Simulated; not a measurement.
A nudged elastic band was laid between two geometries of CH6AlCl (9 atoms, charge 0, multiplicity 1).

All numbers below come from RKS PBE-D4/6-31G* in the program.

```json
{
  "movable images": "5",
  "climbing image": "yes",
  "spring": "5.0 eV/Å²",
  "optimiser": "quadratic models (default)",
  "start path": "through a guess of the saddle point",
  "force threshold": "0.03 eV/Å",
  "iteration limit": "60",
  "end points": "relaxed"
}
```

First end point:

```xyz
9
Properties=species:S:1:pos:R:3
Al -0.001 0.005 0.251
C 0.037 0.294 2.212
H -0.905 -0.006 2.708
H 0.875 -0.230 2.706
H 0.172 1.369 2.441
H 1.380 -0.101 -0.569
H -1.370 0.233 -0.563
Cl -0.321 -2.671 0.580
H -0.368 -2.580 1.877
```

Last end point:

```xyz
9
Properties=species:S:1:pos:R:3
Al -0.081 -0.625 -0.244
C -0.023 -0.094 2.569
H -0.934 0.164 3.127
H 0.845 -0.167 3.240
H 0.177 0.707 1.834
H 1.394 -0.045 -0.405
H -1.431 0.213 -0.360
Cl -0.274 -2.752 -0.225
H -0.175 -1.089 2.108
```

What changes between the two ends?

Bonds broken: Al1–C2, Cl8–H9. Bonds formed: Al1–Cl8, C2–H9. CH6AlCl becomes AlClH2 + CH4.

Give the energies along the band, and the barrier.

It converged. The highest image is number 2 of 0 to 6, 0.103 eV above the first end and 1.899 eV above the last; the last end lies 1.796 eV below the first. A vibrational analysis at the climbing image gives one clearly imaginary mode, 266i cm⁻¹: a first-order saddle point. The orbitals stay closed-shell, which can raise the energy where a bond breaks towards radicals; this wasn't checked here.

| image | path coordinate (Å) | energy (eV) | Al1–C2 (Å) | Cl8–H9 (Å) | Al1–Cl8 (Å) |
| --- | --- | --- | --- | --- | --- |
| 0 | 0.00 | 0.000 | 1.98 | 1.30 | 2.72 |
| 1 | 0.53 | 0.044 | 1.99 | 1.31 | 2.69 |
| 2 | 1.06 | 0.103 | 2.03 | 1.37 | 2.60 |
| 3 | 1.55 | -0.227 | 2.15 | 1.69 | 2.39 |
| 4 | 2.05 | -1.335 | 2.41 | 2.09 | 2.22 |
| 5 | 2.54 | -1.736 | 2.68 | 2.48 | 2.15 |
| 6 | 3.03 | -1.796 | 2.86 | 2.87 | 2.14 |

What is the geometry of the highest image?


```xyz
9
Properties=species:S:1:pos:R:3
Al -0.025 -0.145 0.219
C -0.006 0.058 2.236
H -0.952 -0.102 2.784
H 0.826 -0.371 2.823
H 0.166 1.155 2.279
H 1.402 -0.105 -0.504
H -1.402 0.229 -0.505
Cl -0.318 -2.688 0.677
H -0.194 -1.720 1.635
```

What are the harmonic wavenumbers there?

266i, 97, 194, 310, 334, 379, 444, 534, 620, 728, 760, 786, 1252, 1441, 1445, 1880, 1896, 2093, 2940, 3018, 3066 cm⁻¹.

Time of the run: 79 s on 1 thread of Arm Neoverse V2, with other jobs on the host, peak memory 0.12 GiB.
